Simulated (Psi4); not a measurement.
# CH4N (SMILES [CH2]N): UPBE/3-21G (sweep point 2)

Aim: the energy change on altering one bond length of CH4N at UPBE/3-21G (sweep point 2), from 2 runs. 

The calculation is run with Psi4 1.11.

### Step 1. Starting point

The species is CH4N (6 atoms), meant as a doublet with charge 0. As SMILES, `[CH2]N`. The shape is that of a PBE0-D4/def2-TZVP optimisation. This is one conformer, not always the lowest.

Bond lengths: C1–N2 1.386 Å, C1–H3 1.082 Å, C1–H4 1.082 Å, N2–H5 1.008 Å, N2–H6 1.008 Å. Angles: C1–N2–H5 115.5°, C1–N2–H6 115.5°, N2–C1–H3 116.9°, N2–C1–H4 116.8°, H5–N2–H6 111.4°, H3–C1–H4 118.6°.

### Step 2. The energy at UPBE/3-21G (sweep point 2)

Input file input.inp:

```
memory 1.6 GB

molecule geom {
  0 2
  C     -0.319900    -0.571400    -0.195400
  N      0.368400     0.544400     0.254100
  H     -1.285500    -0.763000     0.252600
  H      0.275200    -1.412900    -0.523600
  H      1.200400     0.778600    -0.264400
  H     -0.196500     1.360300     0.430400
  units angstrom
  symmetry c1
}

set basis 3-21G
set reference uks
set puream true
set scf_type pk
set dft_radial_points 99
set dft_spherical_points 590
set maxiter 150

energy('pbe')
print_variables()
```

The run is started by

```
psi4 -n 1 input.inp input.out
```

input.out (excerpt; [...] marks lines left out):

```text
[...]
  Running in c1 symmetry.
[...]
  Nuclear repulsion =   37.294117751154822
[...]
  Multiplicity = 2
[...]
  Nalpha       = 9
  Nbeta        = 8
[...]
    Number of basis functions: 26
[...]
   @UKS iter   1:   -94.37114618376646   -1.48924e-01   2.32287e-02 DIIS/ADIIS
[...]
   @UKS iter   8:   -94.54049880750392   -1.24893e-08   9.10720e-07 DIIS
[...]
   @S^2 Observed:                7.515852499E-01
[...]
    Orbital Energies [Eh]
    ---------------------
    Alpha Occupied:
       1A    -13.920259     2A     -9.821117     3A     -0.819303
       4A     -0.568816     5A     -0.465731     6A     -0.393428
       7A     -0.324333     8A     -0.272105     9A     -0.076018
    Alpha Virtual:
      10A      0.086674    11A      0.130179    12A      0.149082
      13A      0.221837    14A      0.275460    15A      0.692874
      16A      0.704737    17A      0.708983    18A      0.877269
      19A      0.915416    20A      0.990476    21A      1.055758
      22A      1.061416    23A      1.232934    24A      1.363743
      25A      1.407661    26A      2.334762
[...]
  @UKS Final Energy:   -94.54049880750392
   => Energetics <=
    Nuclear Repulsion Energy =             37.2941177511548219
    One-Electron Energy =                -200.7734091184337331
    Two-Electron Energy =                  82.5881697908830290
    DFT Exchange-Correlation Energy =     -13.6493772311080477
    Empirical Dispersion Energy =           0.0000000000000000
    VV10 Nonlocal Energy =                  0.0000000000000000
    Total Energy =                        -94.5404988075039228
[...]
 Multipole Moments:
 ------------------------------------------------------------------------------------
     Multipole            Electronic (a.u.)      Nuclear  (a.u.)        Total (a.u.)
 ------------------------------------------------------------------------------------
 L = 1.  Multiply by 2.5417464519 to convert [e a0] to [Debye]
 Dipole X            :          0.3332802           -0.1709349            0.1623454
 Dipole Y            :          0.6472284           -0.1272378            0.5199906
 Dipole Z            :          0.1284259           -0.2373472           -0.1089213
 Magnitude           :                                                    0.5555268
[...]
```

It took 9.9 s on 1 thread of Intel Xeon Platinum 8488C (Sapphire Rapids), shared host; peak memory 0.46 GiB.

### Step 3. The distorted shape

Input file ch4n.dat:

```
memory 1600 mb

molecule system {
  0 2
  C      0.162938    -0.475593    -0.419417
  N      0.851238     0.640207     0.030083
  H     -1.285500    -0.763000     0.252600
  H      0.758038    -1.317093    -0.747617
  H      1.683238     0.874407    -0.488417
  H      0.286338     1.456107     0.206383
  symmetry c1
}

set {
  basis 3-21G
  reference uks
  puream true
  scf_type pk
  dft_radial_points 99
  dft_spherical_points 590
  maxiter 150
}

energy_value, wavefunction = energy('pbe', return_wfn=True)
print_variables()
```

The run is started by

```
psi4 ch4n.dat ch4n.out -n 1
```

ch4n.out (excerpt; [...] marks lines left out):

```text
[...]
  Running in c1 symmetry.
[...]
  Nuclear repulsion =   35.891388610231147
[...]
  Multiplicity = 2
[...]
  Nalpha       = 9
  Nbeta        = 8
[...]
    Number of basis functions: 26
[...]
   @UKS iter   1:   -94.27719718811271   -1.91391e-01   2.39609e-02 DIIS/ADIIS
[...]
   @UKS iter  10:   -94.46986154909571   -7.83359e-09   7.11147e-07 DIIS
[...]
   @S^2 Observed:                7.521939524E-01
[...]
    Orbital Energies [Eh]
    ---------------------
    Alpha Occupied:
       1A    -13.932332     2A     -9.865376     3A     -0.830364
       4A     -0.562628     5A     -0.469396     6A     -0.391125
       7A     -0.281736     8A     -0.272278     9A     -0.084715
    Alpha Virtual:
      10A     -0.006546    11A      0.082027    12A      0.126374
      13A      0.192068    14A      0.274686    15A      0.683730
      16A      0.698204    17A      0.738671    18A      0.884733
      19A      0.896443    20A      0.924392    21A      1.049121
      22A      1.054472    23A      1.218260    24A      1.320918
      25A      1.348923    26A      2.318123
[...]
  @UKS Final Energy:   -94.46986154909571
   => Energetics <=
    Nuclear Repulsion Energy =             35.8913886102311466
    One-Electron Energy =                -197.8663424121661478
    Two-Electron Energy =                  81.0237730499046620
    DFT Exchange-Correlation Energy =     -13.5186807970653913
    Empirical Dispersion Energy =           0.0000000000000000
    VV10 Nonlocal Energy =                  0.0000000000000000
    Total Energy =                        -94.4698615490957110
[...]
 Multipole Moments:
 ------------------------------------------------------------------------------------
     Multipole            Electronic (a.u.)      Nuclear  (a.u.)        Total (a.u.)
 ------------------------------------------------------------------------------------
 L = 1.  Multiply by 2.5417464519 to convert [e a0] to [Debye]
 Dipole X            :          0.9916861           -0.5628724            0.4288138
 Dipole Y            :          0.7870605           -0.2050079            0.5820526
 Dipole Z            :         -0.1220803           -0.0555043           -0.1775846
 Magnitude           :                                                    0.7444480
[...]
```

Run time: 12 s. Hardware: 1 thread of Intel Xeon Platinum 8488C (Sapphire Rapids), shared host; peak memory 0.46 GiB.

### Step 4. What came out

Level: UPBE/3-21G (sweep point 2).

```
                                                         quantity         value
                                        first shape: total energy  -94.54050 Eh
                                       first shape: dipole moment        1.41 D
                  first shape: HOMO energy (highest over α and β)      -2.07 eV
                   first shape: LUMO energy (lowest over α and β)      -0.34 eV
                                                first shape: ⟨S²⟩         0.752
                                    distorted shape: total energy  -94.46986 Eh
                                   distorted shape: dipole moment        1.89 D
              distorted shape: HOMO energy (highest over α and β)      -2.31 eV
               distorted shape: LUMO energy (lowest over α and β)      -0.59 eV
                                            distorted shape: ⟨S²⟩         0.752
energy change with the C1–H3 bond stretched from 1.082 to 1.622 Å      1.922 eV
```

With the C1–H3 bond stretched from 1.082 to 1.622 Å the energy rises by 1.92 eV (185 kJ/mol). The first shape isn't relaxed at this level, so the change isn't measured from a minimum.
